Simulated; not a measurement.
## Volume per atom (Å³)

A. La (P6₃/mmc)
B. Y (hcp, P6₃/mmc)
C. Co (hcp, P6₃/mmc), parallel moments
D. Ni (fcc, Fm-3m), parallel moments

Computed with an electronic-structure code (plane waves, PAW), its PAW set soft_1. Each column's cells are at rest at that level. Cells are local rest points, mostly with their start's symmetry.

```csv
cell,PBE,r2SCAN (own geometry)
A,37.26,37.37
B,32.95,(withheld)
C,10.87,(withheld)
D,10.91,(withheld)
```

Question: Fill in the missing entries.

Answer: 
- B, r2SCAN (own geometry): 33.57
- C, r2SCAN (own geometry): 10.63
- D, r2SCAN (own geometry): 10.54

The program is a code for electronic structure.
